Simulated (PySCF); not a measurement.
Gas-phase reaction: 4 CH2NH = 2 CH3NH2 + C2H2 (acetylene) + 2 N

Method: PySCF energies (xtb for GFN2) plus ideal-gas RRHO corrections (1 bar). † marks an energy on the PBE0/def2-TZVP geometry and frequencies; other levels use their own. MP2 freezes the core. 6-31G* has spherical d functions here. Open shells (unrestricted): N (multiplicity 4); the rest are closed-shell singlets. GFN2 has no spin-polarisation term. CH2NH: computed as isolated molecules; such fragments, hydroxides, amides, oligomers or adducts are transient or little studied in the gas. MP2 isn't extrapolated to the basis-set limit.

```csv
level,"ΔH°(298 K), kJ"
GFN2-xTB,…
HF/6-31G*,266
M06-2X/def2-TZVP†,767
MP2/def2-SVP†,707
MP2/def2-TZVPP†,749
PBE/def2-TZVP†,878
PBE0/def2-QZVP†,…
PBE0/def2-SVP†,790
PBE0/def2-TZVP,…
ωB97X-V/def2-TZVP†,…
```

Complete the blanks.


- GFN2-xTB, ΔH°(298 K), kJ: 1442
- PBE0/def2-QZVP†, ΔH°(298 K), kJ: 784
- PBE0/def2-TZVP, ΔH°(298 K), kJ: 784
- ωB97X-V/def2-TZVP†, ΔH°(298 K), kJ: 793
